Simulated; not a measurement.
How the equilibrium volume per atom of hcp La (model structure) moves with the method

No measured value is used here.

```json
[
 {"level (code)": "LDA", "value (Å³/atom)": "32.75"},
 {"level (code)": "PBE", "value (Å³/atom)": "37.81"},
 {"level (code)": "PBEsol", "value (Å³/atom)": "34.63"},
 {"level (code)": "PBE-D3(BJ)", "value (Å³/atom)": "35.03"},
 {"level (code)": "PBE-D4", "value (Å³/atom)": "35.93"},
 {"level (code)": "rVV10", "value (Å³/atom)": "38.11"},
 {"level (code)": "r²SCAN", "value (Å³/atom)": "38.16"},
 {"level (code)": "r²SCAN+rVV10", "value (Å³/atom)": "36.95"},
 {"level (code)": "HSE06", "value (Å³/atom)": "39.69"}
]
```

HSE06: exact exchange on metals is sensitive to the k mesh and can open a false gap. HSE06: the run warned that the count of filled bands differs between k points. K meshes differ between the levels. The program's density-functional and Hartree–Fock values are scalar-relativistic unless marked +SOC, with PAW data made under PBE.

The model structure is the simple two-atom hcp cell. Lanthanum's stable phase at ambient conditions is double hcp, which has the same space group (P6₃/mmc) but a different stacking.

The program is an electronic-structure code.
